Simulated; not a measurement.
**Reading a saddle point**

A first-order saddle point of CH4AlF, closed shell, PBE0-D4/def2-TZVP, with one imaginary mode of 1228i cm⁻¹:

```
7
angstrom
Al 0.2777 -0.6274 -0.8301
F -1.1933 -1.7656 -0.2812
H -0.5664 -2.1027 -1.2239
C 0.3696 0.8999 0.3913
H 0.5239 0.5459 1.4172
H 1.1696 1.6047 0.1515
H -0.5812 1.4453 0.3753
```

Basis: def2-TZVPP and def2-QZVPP; cores frozen in the correlated methods. Extrapolation: Hartree–Fock as exp(−7.88 √X), correlation as X^−2.97.

Question: Which contacts change along the imaginary mode, and what lies on either side? (Judge from chemistry; the calculation decides.)

Answer: By the calculation: The step is CH₄AlF ([CH3][AlH][F]) → CH₃Al ([CH3][Al]) + HF, with the molecules in contact on both sides. Shortening one way: F2–H3; lengthening the same way: Al1–F2, Al1–H3.
```
  pair  one side (Å)  saddle (Å)  other side (Å)
 F2–H3          2.74        1.18            0.93
Al1–F2          1.65        1.94            2.64
Al1–H3          1.58        1.74            2.60
```

Question: Which side is lower, and how far does the saddle lie above each? (To be estimated.)

Answer: By the calculation: The side with Al1–F2, Al1–H3 short is lower by 69.27 kcal/mol; the saddle lies 82.49 kcal/mol above it and 13.22 kcal/mol above the other (CCSD(T) at an estimated basis limit (MP2 extrapolated from triple and quadruple zeta, plus CCSD(T) − MP2 in triple zeta); electronic energies).

No T1 diagnostic of these runs exceeds 0.015. The restricted Hartree–Fock reference is unstable towards an unrestricted one at one or more of these structures.

Labels in which every atom is bracketed show which atoms are joined, not bond orders.

For scale, one of the runs: CCSD(T)/def2-TZVPP, 160 basis functions (an equivalent command: `dft run in.yaml --threads 2`). Hardware: 2 CPU threads, shared host. Wall time 22 s; peak host memory 1.1 GiB.
